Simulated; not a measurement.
A run for the program: R-CCSD(T)/aug-cc-pV(Q+d)Z on C2H2 (SMILES C#C). Files ending in .json are basis or fitting sets from the Basis Set Exchange.

Input:
```yaml
crystal:
  periodic: [false, false, false]
  atoms:
    - {symbol: C, position_ang: [-0.51234001, 0.75207879, 0.16926741]}
    - {symbol: C, position_ang: [-0.53787904, -0.43811175, 0.04183468]}
    - {symbol: H, position_ang: [-0.48873917, 1.80894133, 0.28203755]}
    - {symbol: H, position_ang: [-0.55901637, -1.49513684, -0.06996272]}
basis:
  gaussian:
    orbitals: aug-cc-pV_Q+d_Z.json
magnetization: {spin_polarized: false}
correlation: {method: ccsd_t, electrons: outside_noble_gas}
scf: {lower_state_search: off}
```

Output:

```
WARN dft: RAYON_NUM_THREADS=2 ignored (pool sized by the plan → 2); use --threads N
Functional definition: HF
these checks for a lower state are left out or cut short: stability, starts, cluster_reference, orbital_swaps, neighbouring_geometries, increment
integrals: 1.65 GiB planned
1506 factors; integrals over basis functions are off by at most 9.8e-4 eV
mean field: 0.78 GiB planned
mean field evaluation 1: about -2089.6672 eV, gradient 2.6e1 eV
mean field evaluation 2: about -2089.6680 eV, gradient 2.6e1 eV
mean field evaluation 4: about -2091.3206 eV, gradient 1.9e0 eV
mean field evaluation 8: about -2091.3322 eV, gradient 1.1e-4 eV
mean field -2091.33220522 eV, -76.8550409861 hartree, gradient 1.2e-6 eV, S^2 0.000000; 0 other end points of the search recorded, 0 dependent functions left out
2 core orbitals not correlated
reference -2091.33220522 eV, -76.8550409861 hartree; 5, 5 occupied and 245, 245 virtual orbitals, 1506 factors
second order -8.99138656 eV of doubles, -0.00000000 eV of singles
coupled cluster: 1.90 GiB planned
cycle   1  -8.86407275 eV  change    1.3e-1 eV  update   7.3e-2
cycle   2  -9.13490913 eV  change   -2.7e-1 eV  update   2.3e-2
cycle   3  -9.19525268 eV  change   -6.0e-2 eV  update   1.1e-2
cycle   4  -9.19616532 eV  change   -9.1e-4 eV  update   2.9e-3
cycle   5  -9.19843870 eV  change   -2.3e-3 eV  update   8.6e-4
cycle   6  -9.19862836 eV  change   -1.9e-4 eV  update   2.1e-4
cycle   7  -9.19866339 eV  change   -3.5e-5 eV  update   4.8e-5
cycle   8  -9.19869691 eV  change   -3.4e-5 eV  update   1.5e-5
cycle   9  -9.19869972 eV  change   -2.8e-6 eV  update   3.8e-6
perturbative correction -0.48262265 eV, -0.0177360554 hartree
Total energy: -2101.01352759 eV, -77.2108230210 hartree
Checks for a lower state left out: stability, starts, cluster_reference, orbital_swaps, neighbouring_geometries, increment
```

The calculation finished and met its thresholds.

Cost: roughly 7 core-minutes.
